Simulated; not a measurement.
Input (RI-MP2/cc-pVTZ):
A basis named .json is the Basis Set Exchange file of that set.

Input:
```yaml
crystal:
  periodic: [false, false, false]
  atoms:
    - {symbol: O, position_ang: [0.39958647, 1.19705172, 0.49062668]}
    - {symbol: C, position_ang: [0.16077201, 0.04986817, 0.01460440]}
    - {symbol: N, position_ang: [0.99490316, -0.87693290, -0.41154964]}
    - {symbol: C, position_ang: [-1.32751809, -0.33678506, -0.08884436]}
    - {symbol: H, position_ang: [-1.84871721, 0.39581689, -0.71352551]}
    - {symbol: H, position_ang: [-1.46283536, -1.33583130, -0.50633873]}
    - {symbol: H, position_ang: [-1.78317322, -0.28964351, 0.90550806]}
    - {symbol: H, position_ang: [1.93418841, -0.48672424, -0.28437002]}
basis:
  gaussian:
    orbitals: cc-pVTZ
    fitting: {mean_field: def2-universal-jkfit, correlation: cc-pVTZ-RIFIT.json}
total_charge: -1
magnetization: {spin_polarized: false}
correlation: {method: mp2, electrons: outside_noble_gas}
```

Output:

```
Functional definition: HF
integrals: 0.11 GiB planned
376 factors; integrals over basis functions are off by at most 9.4e-1 eV
444 factors; integrals over basis functions are off by at most 6.8e-1 eV
mean field: 0.37 GiB planned
mean field evaluation 1: about -5642.1078 eV, gradient 3.5e1 eV
mean field evaluation 2: about -5644.2269 eV, gradient 2.1e1 eV
mean field evaluation 4: about -5644.9889 eV, gradient 8.4e-1 eV
mean field evaluation 8: about -5644.9917 eV, gradient 1.2e-6 eV
mean field -5644.99169161 eV, -207.4496183539 hartree, gradient 1.2e-6 eV, S^2 0.000000; 0 other end points of the search recorded, 0 dependent functions left out
4 core orbitals not correlated
reference -5644.99169161 eV, -207.4496183539 hartree; 12, 12 occupied and 160, 160 virtual orbitals, 444 factors
second order -21.45808766 eV of doubles, -0.00000000 eV of singles
Total energy: -5666.44977928 eV, -208.2381885308 hartree
```

It need not be the lowest isomer of its formula. Whether it binds its extra electron was not tested at this geometry.
